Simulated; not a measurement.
Program: an electronic-structure code.

input.yaml

```yaml
crystal:
  periodic: [false, false, false]
  atoms:
    - { symbol: B, position_ang: [0.0, 0.0, -0.027389] }
    - { symbol: H, position_ang: [0.0, 0.0, 1.145867] }
    - { symbol: Cl, position_ang: [1.533516, 0.0, -0.894239] }
    - { symbol: Cl, position_ang: [-1.533516, 0.0, -0.894239] }
basis:
  gaussian: { orbitals: STO-3G }
hamiltonian:
  xc: pbe0
  dispersion: d4
md:
  timestep: -0.5
  n_steps: 25
  ensemble: nvt_langevin
  temperature: 1000.0
  initial_velocities: maxwell_boltzmann
  seed: 497041
  friction: 1.0
```

Command:

```bash
$ dft run input.yaml --threads 1 --pin off --max-ram 2048MiB --backend cpu --events-out ev --progress --plain --runs-dir out
```

**Question.** What happens when this is run?

**Answer.** The program refused the input.

```
Error: invalid value for `md.timestep`: must be finite and > 0; got -0.5 fs
```

Timing: the PBE0-D4/STO-3G dynamics run behind this (4 atoms in its input) lasted 0.02 s of wall time on one thread of Arm Neoverse V2. The host was shared with other jobs. The program was a development build.
